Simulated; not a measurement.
System: 1T (CdI2-type) PdTe₂. Method: r²SCAN (PAW).

Numerical settings: plane-wave cutoff 560 eV, 18×18×12 k mesh (along the axes of the cell as run), Fermi–Dirac smearing 0.05 eV, scalar-relativistic PAW data made under PBE.

Properties against volume:

Shape and atoms are relaxed at each volume.

```json
[
 {"V (Å³/atom)": "24.052", "P (GPa)": "2.42", "c (Å)": "5.112", "a (Å)": "4.037"},
 {"V (Å³/atom)": "24.553", "P (GPa)": "1.09", "c (Å)": "5.174", "a (Å)": "4.054"},
 {"V (Å³/atom)": "25.054", "P (GPa)": "0.00", "c (Å)": "5.240", "a (Å)": "4.070"},
 {"V (Å³/atom)": "25.555", "P (GPa)": "-0.84", "c (Å)": "5.314", "a (Å)": "4.082"},
 {"V (Å³/atom)": "26.057", "P (GPa)": "-1.46", "c (Å)": "5.398", "a (Å)": "4.089"}
]
```

Note: the cell comes from a level without a dispersion term, which matters for the spacing of layers, chains or molecules.

The program is a first-principles code.
